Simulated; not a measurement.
Input (HSE06/def2-TZVPD):

Input:
```yaml
crystal:
  periodic: [false, false, false]
  atoms:
    - {symbol: H, position_ang: [0.02052304, 0.05589807, 2.11750821]}
    - {symbol: N, position_ang: [0.01077974, 0.06690251, 1.11378704]}
    - {symbol: C, position_ang: [0.00317751, 1.25279840, 0.37969427]}
    - {symbol: C, position_ang: [0.00382693, -1.08826299, 0.34906554]}
    - {symbol: C, position_ang: [-0.00941279, 0.75716324, -0.93856272]}
    - {symbol: C, position_ang: [-0.00908496, -0.67184965, -0.96432736]}
    - {symbol: H, position_ang: [0.00842667, -2.07957621, 0.78181971]}
    - {symbol: H, position_ang: [-0.01825489, 1.38383848, -1.82374512]}
    - {symbol: H, position_ang: [-0.01719313, -1.32757185, -1.82731044]}
basis:
  gaussian:
    orbitals: def2-TZVPD
hamiltonian:
  xc: {name: HSE06}
total_charge: -1
output: {forces: true}
```

End of the output:

```
integrals: 0.14 GiB planned
1079 factors; their error is unknown
integrals: 0.18 GiB planned
132 factors; integrals over basis functions are off by at most 5.9e-7 eV
mean field: 1.35 GiB planned
mean field evaluation 1: about -5691.5087 eV, gradient 4.3e1 eV
mean field evaluation 2: about -5651.6668 eV, gradient 1.0e2 eV
mean field evaluation 4: about -5696.2724 eV, gradient 8.3e0 eV
mean field evaluation 8: about -5696.4950 eV, gradient 2.5e-1 eV
mean field evaluation 16: about -5696.4992 eV, gradient 6.0e-4 eV
mean field -5696.49924401 eV, -209.3424859916 hartree, gradient 4.0e-5 eV, S^2 0.000000; 0 other end points of the search recorded, 0 dependent functions left out
the calculation of the forces begins
reference -5696.49929158 eV, -209.3424877396 hartree; 18, 18 occupied and 203, 203 virtual orbitals, 1079 factors
Total energy: -5696.49929158 eV, -209.3424877396 hartree
Atom 0 at     0.020523     0.055898     2.117508 Å, force    -0.000166     0.005637    -0.016870 eV/Å
Atom 1 at     0.010780     0.066903     1.113787 Å, force    -0.002828    -0.003564    -0.291571 eV/Å
Atom 2 at     0.003178     1.252798     0.379694 Å, force    -0.000080    -0.402146    -0.025005 eV/Å
Atom 3 at     0.003827    -1.088263     0.349066 Å, force    -0.000132     0.393094     0.002743 eV/Å
Atom 4 at    -0.009413     0.757163    -0.938563 Å, force     0.001768    -0.110187     0.177628 eV/Å
Atom 5 at    -0.009085    -0.671850    -0.964327 Å, force     0.001675     0.163983     0.179504 eV/Å
Atom 6 at     0.008427    -2.079576     0.781820 Å, force     0.000321    -0.044103     0.031240 eV/Å
Atom 7 at    -0.018255     1.383838    -1.823745 Å, force    -0.000234     0.025902    -0.023007 eV/Å
Atom 8 at    -0.017193    -1.327572    -1.827310 Å, force    -0.000325    -0.028616    -0.034662 eV/Å
Dipole moment:     0.001224    -0.949893     0.086513 e Å
```
